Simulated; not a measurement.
Input:

Input:
```yaml
crystal:
  periodic: [false, false, false]
  atoms:
    - {symbol: Li, position_ang: [-0.00000000, -0.00000000, -1.52942300]}
    - {symbol: F, position_ang: [0.00000000, 0.00000000, 0.50980767]}
basis:
  gaussian:
    orbitals: def2-TZVPD
hamiltonian:
  xc: {name: PBE}
total_charge: 1
magnetization: {spin_polarized: true, initial_magnetization: 1}
output: {forces: true}
```

### Question
Which total energy does the run end on?

### Answer
-106.93815 Eh (PBE/def2-TZVPD). The basis has 57 functions.
